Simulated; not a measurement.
Abstraction of Cl: C2HClF2 + MgCl → C2HF2 + MgCl2

Species: C2HClF2 `F/C=C(\F)Cl`, singlet; MgCl, doublet; C2HF2 `F/[C]=C\F`, doublet; MgCl2 `[Cl][Mg][Cl]`, singlet. A radical takes Cl: the energy is the difference in strength between the C–Cl bond broken and the Mg–Cl bond made.

Shapes, held fixed at every level: PBE0-D4/def2-TZVP. Programs: an electronic-structure code. The zero-point and thermal change to 298 K, harmonic and unscaled (PBE0-D4/def2-TZVP), is -2.6 kJ/mol.

```json
{"level": "HF/def2-TZVPP", "kind": "Hartree–Fock", "ΔH(298 K) (kJ/mol)": "-102.1"}
{"level": "PBE-D4/def2-TZVPP", "kind": "GGA", "ΔH(298 K) (kJ/mol)": "-35.6"}
{"level": "B3LYP-D4/def2-TZVPP", "kind": "global hybrid", "ΔH(298 K) (kJ/mol)": "-54.9"}
{"level": "PBE0-D4/def2-TZVPP", "kind": "global hybrid", "ΔH(298 K) (kJ/mol)": "-43.2"}
{"level": "r2SCAN0-D4/def2-TZVPP", "kind": "global hybrid", "ΔH(298 K) (kJ/mol)": "-64.1"}
{"level": "wB97M-V/def2-TZVPP", "kind": "range-separated hybrid", "ΔH(298 K) (kJ/mol)": "-56.5"}
{"level": "wB97X-V/def2-TZVPP", "kind": "range-separated hybrid", "ΔH(298 K) (kJ/mol)": "-56.3"}
{"level": "B2PLYP/def2-TZVPP", "kind": "double hybrid", "ΔH(298 K) (kJ/mol)": "-56.7"}
```

B2PLYP/def2-TZVPP gives ΔH(298 K) = -56.7 kJ/mol; the levels span -102.1 to -35.6. The median of the levels is -56.4. No measured value is set beside it here. Spin contamination: C2HF2 (⟨S²⟩ up to 0.94). Open shells run unrestricted unless RO is named. Correlated rows may include outer-core shells of Mg, which these sets cover unevenly.

Time and hardware: 36 timed runs behind this (inputs of 2 to 6 atoms) needed 0.55 to 84 s of wall time each (median 2.2 s), on 2 threads (processor not recorded). Of these: PBE-D4/def2-TZVPP single point (4 runs), 0.55 to 2.5 s each; B3LYP-D4/def2-TZVPP single point (4 runs), 0.75 to 2.9 s each; wB97X-V/def2-TZVPP single point (4 runs), 2.1 to 7 s each; PBE0-D4/def2-TZVP vibrational analysis (4 runs), 5.5 to 53 s each. Each time covers all that its run computed. The program was a development build.
